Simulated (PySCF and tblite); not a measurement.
1,3-Pentadiene, (Z)-, C₅H₈, numbered as in [CH2:1]=[CH:2]/[CH:3]=[CH:4]\[CH3:5].

Search: ETKDG and KDG, MMFF94s, GFN2-xTB, 60 starts; geometries at PBE0-D3(BJ)/def2-SVP. Energies: B3LYP-D3(BJ)/def2-TZVP, with GFN2-xTB thermal terms (modes under about 100 cm⁻¹ blended into free rotors). Symmetry numbers and mirror images are counted. Conformers within 3 kcal/mol (GFN2-xTB free energy) were kept, 3 at most. GIAO shieldings: PBE0/pcSseg-1. Shifts are against TMS (¹H), TMS (¹³C) at the same level. Run with PySCF (density fitting) and tblite.

Torsions listed: C1–C2–C3–C4. Of a mirror pair one member is shown.

```json
{"conformer": "1", "shape": "180°", "weight %": "99.6", "dipole D": "0.60"}
{"conformer": "2", "shape": "36°", "weight %": "0.4", "dipole D": "0.34"}
```

(1) How does the computed dipole moment compare with the measured one in the gas phase?

Answers

(1) Computed: 0.60 D in the leading conformer, 0.60 D as root mean square over the ensemble. Measured: 0.5 D (NIST CCCBDB Release 22 (SRD 101), experimental dipoles), which may belong to one conformer.

Time and hardware: the run behind this (13 atoms in its input) took 47 s (wall time) on one thread of AMD EPYC 7B13. The host was shared with other jobs.
